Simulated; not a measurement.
Input file:

```yaml
crystal:
  periodic: [false, false, false]
  atoms:
    - {symbol: Si, position_ang: [0.000000, -0.005066, 0.517543]}
    - {symbol: Be, position_ang: [0.000000, -0.120419, -1.549250]}
    - {symbol: H, position_ang: [0.000000, 1.217853, -0.568810]}
basis:
  gaussian: {orbitals: "6-31G*"}
magnetization: {spin_polarized: false, initial_magnetization: 1}
correlation: {method: fic_mrcisd_q_relaxed, electrons: valence, active_space: {window: {electrons: 1, orbitals: 2}, states: [{multiplicity: 2, weights: [1, 1, 0.5, 1]}], root: 1}}
scf: {lower_state_search: off}
```

```sh
$ dft run in.yaml --threads 1 --pin off --events-out ev --progress --plain --max-ram 2393MiB
```

Output:

```
these checks for a lower state are left out or cut short: stability, starts, cluster_reference, orbital_swaps, neighbouring_geometries, increment
613 factors; integrals over basis functions are off by at most 2.1e-7 eV
mean field evaluation 1: about -8271.3659 eV, gradient 6.9e0 eV
mean field evaluation 2: about -8271.4275 eV, gradient 7.1e0 eV
mean field evaluation 4: about -8271.8469 eV, gradient 1.6e0 eV
mean field evaluation 8: about -8271.8819 eV, gradient 2.4e-1 eV
mean field evaluation 16: about -8271.8839 eV, gradient 3.0e-6 eV
mean field -8271.88388358 eV, -303.9861258373 hartree, gradient 3.0e-6 eV, S^2 0.750000; 0 other end points of the search recorded, 0 dependent functions left out
reference -8271.88388358 eV, -303.9861258373 hartree; 10, 9 occupied and 26, 27 virtual orbitals, 613 factors
Error: 4 states are sought, and the space of determinants holds 2 states of this symmetry and spin
```

The run gave no result to rely on (stopped by an error).

Ran on 1 thread of AMD EPYC 7B13, shared host: 0.27 s wall, 0.08 GiB peak host memory.
